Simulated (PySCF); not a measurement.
Geometry:
| atom | x (Å) | y (Å) | z (Å) |
| --- | --- | --- | --- |
| C1 | -1.393 | 0.284 | 0.561 |
| C2 | -0.422 | -0.791 | 0.099 |
| C3 | 0.692 | -0.267 | -0.780 |
| N4 | 1.598 | 0.688 | -0.056 |
| O5 | 1.792 | 0.491 | 1.121 |
| O6 | 2.098 | 1.568 | -0.715 |
| H7 | -2.211 | -0.154 | 1.150 |
| H8 | -1.842 | 0.817 | -0.293 |
| H9 | -0.888 | 1.025 | 1.199 |
| H10 | -0.952 | -1.564 | -0.481 |
| H11 | 0.029 | -1.298 | 0.966 |
| H12 | 0.336 | 0.283 | -1.660 |
| H13 | 1.360 | -1.073 | -1.120 |

Geometry: PBE0-D3(BJ)/def2-SVP; GIAO absolute shieldings from PySCF 2.14, gas phase, non-relativistic, averaged over equivalent atoms.

At PBE0/STO-3G (37 basis functions, 2.8 s wall time on 1 thread of an Arm Neoverse V1, shared host):
```tsv
atoms	σ (ppm)
C3	176.4
C2	210.0
C1	215.9
N4	102.4
O5/O6	-251.0
H12/H13	28.93
H10/H11	30.84
H7/H8/H9	31.88
```

What do these become at PBE0/6-311+G(2d,p)?

Results:


```json
{"atoms": "C3", "σ at PBE0/6-311+G(2d,p)": "110.4", "change": "-66.0"}
{"atoms": "C2", "σ at PBE0/6-311+G(2d,p)": "164.5", "change": "-45.5"}
{"atoms": "C1", "σ at PBE0/6-311+G(2d,p)": "175.2", "change": "-40.7"}
{"atoms": "N4", "σ at PBE0/6-311+G(2d,p)": "-141.4", "change": "-243.8"}
{"atoms": "O5/O6", "σ at PBE0/6-311+G(2d,p)": "-311.0", "change": "-60.0"}
{"atoms": "H12/H13", "σ at PBE0/6-311+G(2d,p)": "27.38", "change": "-1.55"}
{"atoms": "H10/H11", "σ at PBE0/6-311+G(2d,p)": "29.59", "change": "-1.25"}
{"atoms": "H7/H8/H9", "σ at PBE0/6-311+G(2d,p)": "30.64", "change": "-1.24"}
```

The largest change is at N4 (nitrogen bonded to C, 2 O). Cost: 204 basis functions, 20 s wall time on 1 thread of an Arm Neoverse V1, shared host. The order of the carbon signals is the same at both levels.
